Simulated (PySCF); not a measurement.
Screening by computed properties: pick the candidate that meets the target.

Each SMILES stands for a single optimised conformer of the isolated species, non-relativistic unless stated. Electronic properties by PySCF.

The conformers computed, where there is a choice (atom-mapped SMILES and torsion angles):
- `[CH3:1][C:2](=[O:3])[NH:4][C:5]1=[CH:6][CH2:7][CH:8]=[CH:9][CH2:10]1`: C1–C2–N4–C5 180°, C2–N4–C5–C6 180°
- `[CH3:1]/[C:2]([F:3])=[CH:4]/[C:5]([CH3:6])([CH3:7])[CH3:8]`: C2–C4–C5–C6 178°
- `[CH3:1][C:2]([CH3:3])([CH3:4])[n:5]1[cH:6][c:7]([F:8])[n:9][n:10]1`: C1–C2–N5–C6 -121°
- `[CH3:1][S:2][c:3]1[cH:4][n:5][n:6][n:7]1[CH:8]([CH3:9])[CH3:10]`: C1–S2–C3–C4 0°, N6–N7–C8–C9 -61°
- `[CH3:1][O:2][CH2:3][SiH2:4][SiH2:5][CH:6]([Cl:7])[Cl:8]`: C1–O2–C3–Si4 172°, O2–C3–Si4–Si5 -23°, C3–Si4–Si5–C6 -170°, Si4–Si5–C6–Cl7 -176°

(1) Wanted: dipole moment between 4 D and 5 D (PBE0/pcSseg-1) and HOMO energy below -6.7 eV (PBE0/pcSseg-1), at GFN2-xTB geometries. Which candidate meets both?
A. `F` (HF)
B. `CC(n1nnc(c1)F)(C)C` (C6H10FN3)
C. `CSc1cnnn1C(C)C` (C6H11N3S)
D. `C/C(F)=C/C(C)(C)C` (C7H13F)
E. `COC[SiH2][SiH2]C(Cl)Cl` (C3H10Cl2OSi2)
F. `CC(=O)NC1=CCC=CC1` (C8H11NO)

(2) Wanted: smallest rotational constant above 1 GHz (GFN2-xTB) and HOMO–LUMO gap above 10 eV (PBE0/pcSseg-1), at GFN2-xTB geometries. Which candidate meets both?
A. `F` (HF)
B. `CC(C)(C)N1C=C(F)N=N1` (C6H10FN3)
C. `C/C(F)=C/C(C)(C)C` (C7H13F)
D. `CC(=O)NC1=CCC=CC1` (C8H11NO)
E. `COC[SiH2][SiH2]C(Cl)Cl` (C3H10Cl2OSi2)

Answers

(1) E. Computed values:
```csv
species,dipole moment,HOMO energy
C/C(F)=C/C(C)(C)C (C7H13F),1.38 D,-6.93 eV
F (HF),1.92 D,-11.28 eV
CC(=O)NC1=CCC=CC1 (C8H11NO),3.29 D,-6.18 eV
CSc1cnnn1C(C)C (C6H11N3S),4.18 D,-6.45 eV
COC[SiH2][SiH2]C(Cl)Cl (C3H10Cl2OSi2),4.50 D,-7.68 eV
CC(n1nnc(c1)F)(C)C (C6H10FN3),5.44 D,-7.33 eV
```

(2) A. Computed values:
| species | smallest rotational constant | HOMO–LUMO gap |
| --- | --- | --- |
| COC[SiH2][SiH2]C(Cl)Cl (C3H10Cl2OSi2) | 0.397 GHz | 7.34 eV |
| CC(=O)NC1=CCC=CC1 (C8H11NO) | 0.637 GHz | 6.22 eV |
| CC(C)(C)N1C=C(F)N=N1 (C6H10FN3) | 0.782 GHz | 7.15 eV |
| C/C(F)=C/C(C)(C)C (C7H13F) | 1.174 GHz | 7.61 eV |
| F (HF) | 607.355 GHz | 12.52 eV |

Timing: 6 timed runs behind this (PBE0/pcSseg-1 NMR shielding; inputs of 2 to 21 atoms) took 0.6 s to 2.4 min of wall time each (median 68 s), on one thread of Arm Neoverse N1 or Arm Neoverse V1 (where recorded). Some hosts were shared with other jobs, which can slow a run.
